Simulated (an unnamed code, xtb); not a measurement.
Pulling on the N1–H2 bond and 2 like it together in NH3 (SMILES N) (multiplicity 1 held, fragments rigid). Energies count from the point at 1.014 Å.
Geometry at that point (charge 0, multiplicity 1):
```xyz
4

N      0.000    -0.001     0.112
H     -0.586    -0.737    -0.265
H     -0.349     0.878    -0.252
H      0.932    -0.134    -0.265
```

R- and RO- levels are restricted; in cc, def2 and unpolarised 6-31G sets they are followed outwards from rest. Active spaces are followed from a long bond inwards. Full CI gives the lowest state of the spin. Left out are points that failed, MP2 points that dive below the minimum, coupled-cluster points behind a jump of the amplitudes, small-basis points behind a change of solution, and semi-empirical points at long bonds. Of the coupled-cluster curves, these end over 12 kcal/mol above U-CCSD(T), on another limit or by the restricted method's failure: R-CCSDT(Q)/6-31G. Curves can end on different states.

Frozen-core correlation.

Codes used: the unnamed code with Gaussian orbitals; xtb for the GFN methods. Each number belongs to the level named beside it. The GFN methods have no spin term and hold the electronic entropy of 300 K.

Energies in eV.

```json
[
 {"R (Å)": "0.811", "GFN2-xTB": "4.55", "R-HF/6-31G": "4.20", "R-CCSD(T)/6-31G": "4.78", "R-CCSDT(Q)/6-31G": "4.78", "FIC-MRCISD+Q on CASSCF(6,6)/6-31G": "4.78", "FCI/6-31G": "4.78"},
 {"R (Å)": "0.912", "GFN2-xTB": "0.85", "R-HF/6-31G": "0.74", "R-CCSD(T)/6-31G": "1.03", "R-CCSDT(Q)/6-31G": "1.03", "FIC-MRCISD+Q on CASSCF(6,6)/6-31G": "1.03", "FCI/6-31G": "1.03"},
 {"R (Å)": "1.014", "GFN2-xTB": "0.00", "R-HF/6-31G": "0.00", "R-CCSD(T)/6-31G": "0.00", "R-CCSDT(Q)/6-31G": "0.00", "FIC-MRCISD+Q on CASSCF(6,6)/6-31G": "0.00", "FCI/6-31G": "0.00"},
 {"R (Å)": "1.115", "GFN2-xTB": "0.51", "R-HF/6-31G": "0.71", "R-CCSD(T)/6-31G": "0.40", "R-CCSDT(Q)/6-31G": "0.40", "FIC-MRCISD+Q on CASSCF(6,6)/6-31G": "0.40", "FCI/6-31G": "0.40"},
 {"R (Å)": "1.216", "GFN2-xTB": "1.63", "R-HF/6-31G": "2.15", "R-CCSD(T)/6-31G": "1.49", "R-CCSDT(Q)/6-31G": "1.48", "FIC-MRCISD+Q on CASSCF(6,6)/6-31G": "1.48", "FCI/6-31G": "1.48"},
 {"R (Å)": "1.368", "GFN2-xTB": "3.65", "R-HF/6-31G": "4.82", "R-CCSD(T)/6-31G": "3.51", "R-CCSDT(Q)/6-31G": "3.50", "FIC-MRCISD+Q on CASSCF(6,6)/6-31G": "3.51", "FCI/6-31G": "3.50"},
 {"R (Å)": "1.520", "GFN2-xTB": "5.71", "R-HF/6-31G": "7.56", "R-CCSD(T)/6-31G": "5.40", "R-CCSDT(Q)/6-31G": "5.39", "FIC-MRCISD+Q on CASSCF(6,6)/6-31G": "5.41", "FCI/6-31G": "5.40"},
 {"R (Å)": "1.774", "GFN2-xTB": "8.86", "R-HF/6-31G": "11.76", "R-CCSD(T)/6-31G": "7.63", "R-CCSDT(Q)/6-31G": "7.71", "FIC-MRCISD+Q on CASSCF(6,6)/6-31G": "7.77", "FCI/6-31G": "7.75"},
 {"R (Å)": "2.027", "GFN2-xTB": "11.44", "R-HF/6-31G": "15.38", "R-CCSD(T)/6-31G": "8.00", "R-CCSDT(Q)/6-31G": "9.02", "FIC-MRCISD+Q on CASSCF(6,6)/6-31G": "9.17", "FCI/6-31G": "9.15"},
 {"R (Å)": "2.331", "GFN2-xTB": "13.70", "R-HF/6-31G": "19.07", "R-CCSD(T)/6-31G": "3.66", "R-CCSDT(Q)/6-31G": "13.60", "FIC-MRCISD+Q on CASSCF(6,6)/6-31G": "9.91", "FCI/6-31G": "9.90"},
 {"R (Å)": "2.737", "GFN2-xTB": "left out", "R-HF/6-31G": "22.80", "R-CCSD(T)/6-31G": "0.11", "R-CCSDT(Q)/6-31G": "26.95", "FIC-MRCISD+Q on CASSCF(6,6)/6-31G": "10.19", "FCI/6-31G": "10.19"},
 {"R (Å)": "3.243", "GFN2-xTB": "left out", "R-HF/6-31G": "26.09", "R-CCSD(T)/6-31G": "-2.36", "R-CCSDT(Q)/6-31G": "43.81", "FIC-MRCISD+Q on CASSCF(6,6)/6-31G": "10.27", "FCI/6-31G": "10.27"}
]
```

Doubts at one or more of the structures used: a restricted determinant that unrestricted orbitals would lower (R-HF/6-31G, R-CCSD(T)/6-31G, R-CCSDT(Q)/6-31G); T1 above 0.05 (R-CCSD(T)/6-31G, R-CCSDT(Q)/6-31G); other coupled-cluster roots lie near (R-CCSD(T)/6-31G, R-CCSDT(Q)/6-31G).
